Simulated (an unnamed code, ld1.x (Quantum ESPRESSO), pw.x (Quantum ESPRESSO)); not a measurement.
From atom to crystal: ultrasoft potential for lead

* Element: lead (Pb)
* Generator: ld1.x (Quantum ESPRESSO) 7.5
* Type: ultrasoft
* Functional: PBE
* Relativity: scalar-relativistic
* Frozen core: [Xe] 4f14 5d10
* Valence charge: 4
* Reference configuration: 6s2 6p2
* Partial waves: 6s (bound): rcut 1.60, rcutus 2.05 bohr; 6s channel at 1.4 Ry: rcut 1.60, rcutus 2.05 bohr; 6p (bound): rcut 2.40, rcutus 2.80 bohr; 6p channel at 0.8 Ry: rcut 2.40, rcutus 2.80 bohr; 6d channel at 0.2 Ry: rcut 2.30, rcutus 2.50 bohr
* Local potential: all-electron potential smoothed inside 1.60 bohr (lloc = -2)
* Core correction: none
* Augmentation charge: built from norm-conserving waves at rcut, not smoothed further

Atomic tests: cutoffs needed: 8 Ry and 12 Ry (the cutoffs (Ry, on a coarse ladder) from which the occupation-weighted sum of valence levels, in a spherical-Bessel basis at the reference potential, stays within 10 and 1 mRy of its value at 400 Ry); ghost test: no extra level below or beside the all-electron valence levels (s, p, d, f tested) (spherical-Bessel basis up to 400 Ry, 20 bohr box); largest excitation error: +155 meV (all-electron minus pseudo) for 6s1 6p0, out of 7 test configurations.

Crystal test: sc Pb in pw.x 7.5, no spin, 10³ k-points, Fermi–Dirac smearing 0.01 Ry, cutoffs 40/600 Ry. The reference is all-electron LAPW (unnamed code) with the same functional, mesh and smearing; V0 and B0 come from Birch–Murnaghan fits to the pressures at five volumes. Errors are pseudo minus all-electron; Δ is the rms difference of the E(V) curves that follow from these fits, minima aligned, over ±6 % about the mean V0. Mesh and smearing are coarse, so the numbers serve the comparison and aren't converged zero-temperature values; the lattice is a test structure that the element need not adopt.

| V (Å³/atom) | P all-electron (GPa) | P pseudo (GPa) |
| --- | --- | --- |
| 32.825 | 1.89 | -0.12 |
| 33.689 | 0.81 | -1.04 |
| 34.553 | -0.11 | -1.82 |
| 35.417 | -0.91 | -2.50 |
| 36.281 | -1.60 | -3.07 |

All-electron: a0 = 3.254 Å (V0 = 34.44 Å³/atom), B0 = 34.9 GPa.

Pseudopotential: mean pressure error (GPa): -1.73. The pressure does not cross zero within the volumes sampled, so no fit is given. This is a poor potential for the solid. The logarithmic derivative shows an extra or strongly shifted pseudo pole above the reference energy (d near 0.89 Ry).

Task: At the middle volume, how do free energy and pressure move when the wave cutoff is lowered (ecutrho held at 600 Ry)?

Result:

```
cutoff (Ry)  shift of F (meV/atom)  shift of P (GPa)
         18                   +5.1             -0.07
         24                   +1.9             +0.00
         32                   +0.8             -0.02
```

Input at the middle volume:

```
&control
  calculation='scf', prefix='x', pseudo_dir='./', outdir='./tmp', tstress=.true., disk_io='none'
/
&system
  ibrav=0, nat=1, ntyp=1, ecutwfc=40, ecutrho=600, nbnd=9,
  occupations='smearing', smearing='fd', degauss=0.01
/
&electrons
  conv_thr=1e-09, mixing_beta=0.4, electron_maxstep=70
/
ATOMIC_SPECIES
Pb 1.0 Pb.UPF
CELL_PARAMETERS angstrom
  3.25708121 0.00000000 0.00000000
  0.00000000 3.25708121 0.00000000
  0.00000000 0.00000000 3.25708121
ATOMIC_POSITIONS crystal
Pb 0.0000 0.0000 0.0000
K_POINTS automatic
10 10 10 0 0 0
```

```bash
pw.x < Pb.scf.in > Pb.scf.out
```

Lines of the output:

```
Message from routine setup:
     using ibrav=0 with symmetry is DISCOURAGED, use correct ibrav instead
     lattice parameter (alat)  =       6.1550  a.u.
     unit-cell volume          =     233.1752 (a.u.)^3
     number of electrons       =         4.00
     number of Kohn-Sham states=            9
     kinetic-energy cutoff     =      40.0000  Ry
     charge density cutoff     =     600.0000  Ry
     scf convergence threshold =      1.0E-09
     Exchange-correlation= PBE
     number of k points=    56  Fermi-Dirac smearing, width (Ry)=  0.0100
     iteration #  1     ecut=    40.00 Ry     beta= 0.40
     total energy              =      -7.15778247 Ry
     estimated scf accuracy    <       0.00115931 Ry
     iteration #  2     ecut=    40.00 Ry     beta= 0.40
     total energy              =      -7.15789953 Ry
     estimated scf accuracy    <       0.00041336 Ry
     iteration #  3     ecut=    40.00 Ry     beta= 0.40
     total energy              =      -7.15792532 Ry
     estimated scf accuracy    <       0.00000492 Ry
     iteration #  4     ecut=    40.00 Ry     beta= 0.40
     total energy              =      -7.15792916 Ry
     estimated scf accuracy    <       0.00000011 Ry
     iteration #  5     ecut=    40.00 Ry     beta= 0.40
     total energy              =      -7.15792937 Ry
     estimated scf accuracy    <       0.00000001 Ry
     iteration #  6     ecut=    40.00 Ry     beta= 0.40
     total energy              =      -7.15792939 Ry
     estimated scf accuracy    <          1.3E-09 Ry
     iteration #  7     ecut=    40.00 Ry     beta= 0.40
     the Fermi energy is     4.2486 ev
!    total energy              =      -7.15792939 Ry
     estimated scf accuracy    <          3.7E-11 Ry
     smearing contrib. (-TS)   =      -0.00279365 Ry
     The total energy is F=E-TS. E is the sum of the following terms:
     one-electron contribution =       1.99014427 Ry
     hartree contribution      =       0.20700010 Ry
     xc contribution           =      -1.97667936 Ry
     ewald contribution        =      -7.37560077 Ry
     convergence has been achieved in   7 iterations
          total   stress  (Ry/bohr**3)                   (kbar)     P=      -18.24
     Message from routine punch:
     Nothing written, as per user request (disk_io='none')
```

The run at the middle volume (56 k-points, 7 iterations) took about 5.5 s on one core of a shared host (AMD EPYC 9R45 96-Core Processor, 96 threads, 376 GiB, load 44).
